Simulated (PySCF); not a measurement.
Lewis adducts of Ga(H)3. Isolated molecules, 0 K electronic values unless said otherwise. One relaxed conformer stands for each flexible species; it need not be the lowest. Strings in code marks are SMILES.

Level of theory: ωB97X-D3(BJ)/def2-TZVP // PBE0-D3(BJ)/def2-SVP in PySCF. All candidates: neutral, multiplicity 1. Excitations are Tamm–Dancoff values on a coarser integration grid. The basis has no diffuse functions, so Rydberg states are missing or too high.

T1 excitation (TDA): 4.41 eV
HOMO–LUMO gap: 9.78 eV
S1 excitation (TDA): 5.68 eV

Question: Identify which member has these values.
A) [Ga(H)3(CH3OH)]
B) [Ga(H)3(pyridine)]
C) [Ga(H)3(S(CH3)2)]
D) `COC`

Answer: B, [Ga(H)3(pyridine)]. The others give [Ga(H)3(S(CH3)2)]: 5.98 eV, 12.20 eV, 6.50 eV; `COC`: 7.55 eV, 13.19 eV, 7.84 eV; [Ga(H)3(CH3OH)]: 6.24 eV, 11.74 eV, 6.61 eV
